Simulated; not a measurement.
Reaction: C2H5Cl (SMILES CCCl) → CH2Cl (SMILES [CH2]Cl, doublet) + CH3 (SMILES [CH3], doublet) (the C-C bond breaks)
Each species at its own B3LYP-D3(BJ)/def2-TZVP minimum.

Property: bond dissociation energy (enthalpy at 298 K, B3LYP-D3(BJ) rigid-rotor harmonic-oscillator terms), in kJ/mol. UHF or UKS for unpaired electrons; spin-orbit terms are left out. CBS(X,Y): correlation extrapolated as X^-3, Hartree-Fock from the larger set. A bracket is a step between two methods taken in the basis named. Functionals run without relativity, which enters their misses. Double hybrids freeze cores in their MP2 part. '+ core + X2C': CCSD(T) terms for core correlation (cc-pwCVTZ, 1s frozen past Ne) and scalar relativity (cc-pVTZ-DK).

CCSD(T)/CBS(cc-pV(T+d)Z,cc-pV(Q+d)Z) + [CCSDT(Q) - CCSD(T)]/cc-pV(D+d)Z + core + X2C gives 375.1 kJ/mol.

Problem. How far off this value is PBE/def2-TZVPD, in which direction, and which of these levels come nearer: r2SCAN/def2-TZVPD, B3LYP/def2-TZVPD, wB97M-V/def2-TZVPD, B2PLYP/def2-TZVPD, CCSD(T)/CBS(cc-pV(T+d)Z,cc-pV(Q+d)Z) + core + X2C?

Solution. PBE gives 361.5 kJ/mol, 13.6 kJ/mol below it. Differences of the others: r2SCAN/def2-TZVPD -38.1; B3LYP/def2-TZVPD -30.9; wB97M-V/def2-TZVPD -0.1; B2PLYP/def2-TZVPD -17.6; CCSD(T)/CBS(cc-pV(T+d)Z,cc-pV(Q+d)Z) + core + X2C 0.5 kJ/mol. Nearer than PBE: wB97M-V/def2-TZVPD, CCSD(T)/CBS(cc-pV(T+d)Z,cc-pV(Q+d)Z) + core + X2C.
